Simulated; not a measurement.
# Molecular dynamics, step by step

CO$_{3}$S (SMILES [C-]#[O+].O=S=O), closed shell, BLYP-D4/def2-SVP. Settings (timestep in fs, temperature in K; T counts 9 degrees of freedom):

```yaml
hamiltonian: {xc: {name: BLYP}, dispersion: d4}
md: {n_steps: 40, timestep: 0.5, temperature: 1500, ensemble: nve, seed: 371, initial_velocities: maxwell_boltzmann}
```

Start (the SMILES describes the start alone):

```csv
atom,x (Å),y (Å),z (Å)
C1,-0.2859,-0.0684,-1.7689
O2,-0.2286,0.2814,-2.8335
O3,-0.7619,0.7512,1.7029
S4,-0.0762,-0.4874,1.4916
O5,1.3527,-0.4767,1.4080
```

```tsv
step	time (fs)	potential energy less the start (meV)	kinetic energy (meV)	T (K)
0	0.00	0.0	581.7	1500
2	1.00	28.7	553.4	1427
4	2.00	36.0	546.6	1410
6	3.00	-2.0	584.5	1507
8	4.00	-77.2	659.0	1699
10	5.00	-152.2	733.4	1891
12	6.00	-189.1	770.1	1986
14	7.00	-174.0	755.2	1948
16	8.00	-118.6	700.3	1806
18	9.00	-48.3	630.4	1626
20	10.00	12.5	569.8	1469
22	11.00	48.9	533.4	1376
24	12.00	59.4	522.7	1348
26	13.00	55.7	526.1	1357
28	14.00	57.5	524.0	1351
30	15.00	81.9	499.6	1288
32	16.00	128.8	453.0	1168
34	17.00	174.0	408.5	1053
36	18.00	182.0	400.8	1033
38	19.00	136.5	445.9	1150
40	20.00	57.5	524.3	1352
```

Step 8, positions (Å) and forces (eV/Å):

| atom | x | y | z | Fx | Fy | Fz |
| --- | --- | --- | --- | --- | --- | --- |
| C1 | -0.314 | -0.057 | -1.739 | -0.419 | -1.202 | 4.021 |
| O2 | -0.202 | 0.258 | -2.796 | 0.425 | 1.205 | -4.031 |
| O3 | -0.796 | 0.771 | 1.735 | -0.212 | 0.724 | 0.147 |
| S4 | -0.070 | -0.483 | 1.453 | -2.898 | -0.894 | -0.028 |
| O5 | 1.368 | -0.490 | 1.393 | 3.104 | 0.167 | -0.108 |

Step 28, positions (Å) and forces (eV/Å):

```json
{"atom": "C1", "x": "-0.383", "y": "-0.041", "z": "-1.633", "Fx": "0.196", "Fy": "0.216", "Fz": "-0.978"}
{"atom": "O2", "x": "-0.137", "y": "0.210", "z": "-2.727", "Fx": "-0.192", "Fy": "-0.192", "Fz": "0.856"}
{"atom": "O3", "x": "-0.866", "y": "0.812", "z": "1.812", "Fx": "1.805", "Fy": "-2.392", "Fz": "-0.857"}
{"atom": "S4", "x": "-0.093", "y": "-0.473", "z": "1.360", "Fx": "1.251", "Fy": "1.982", "Fz": "0.900"}
{"atom": "O5", "x": "1.472", "y": "-0.514", "z": "1.355", "Fx": "-3.060", "Fy": "0.386", "Fz": "0.079"}
```

Step 32, positions (Å) and forces (eV/Å):

```tsv
atom	x	y	z	Fx	Fy	Fz
C1	-0.392	-0.032	-1.637	-0.804	-0.672	3.119
O2	-0.127	0.195	-2.695	0.810	0.699	-3.244
O3	-0.868	0.805	1.822	1.765	-2.250	-0.864
S4	-0.097	-0.465	1.344	1.632	1.785	0.918
O5	1.480	-0.517	1.347	-3.404	0.439	0.071
```

Last step (40):

```xyz
5
angstrom
C -0.4200 -0.0205 -1.6100
O -0.1010 0.1727 -2.6592
O -0.8617 0.7774 1.8373
S -0.0990 -0.4435 1.3152
O 1.4712 -0.5182 1.3333
```

Hardware: 4 CPU threads of an Arm Neoverse V1, shared host. Wall time about 18 s.
